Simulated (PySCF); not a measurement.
Gas-phase reaction: 6 CH₂CF₂ ⇌ 4 C₂HF₃ + C₄H₈ (isobutene)

Computed with PySCF and rigid-rotor harmonic-oscillator thermochemistry at 1 bar. † marks an energy on the PBE0/def2-TZVP geometry and frequencies. MP2 freezes the core. All species are closed-shell singlets. B3LYP is the form with VWN-RPA correlation. MP2 isn't extrapolated to the basis-set limit; its ΔH°(298 K) is 99.7 kJ in def2-SVP and 101.3 kJ in def2-TZVPP. The harmonic model lacks anharmonicity and excited electronic states, which grow with temperature; levels with a mode under 35 cm⁻¹ are left out. Internal rotation in C₄H₈ (isobutene) is treated as a harmonic vibration of one conformer, which makes the entropy rough.

| level | ΔE electronic, kJ | ΔH°(298 K), kJ | ΔS°(298 K), J/K | ΔG°(1200 K), kJ |
|---|---|---|---|---|
| B3LYP/def2-TZVP† | 97 | 111 | -132 | 264 |
| BLYP/def2-TZVP† | 105 | 118 | -132 | 272 |
| HF/def2-TZVP† | 115 | 128 | -132 | 282 |
| MP2/def2-SVP† | 86 | 100 | -132 | 253 |
| MP2/def2-TZVPP† | 88 | 101 | -132 | 255 |
| PBE0/def2-QZVP† | 76 | 89 | -132 | 243 |
ΔH° is lowest at PBE0/def2-QZVP† and highest at HF/def2-TZVP†. No reference value is set beside these.
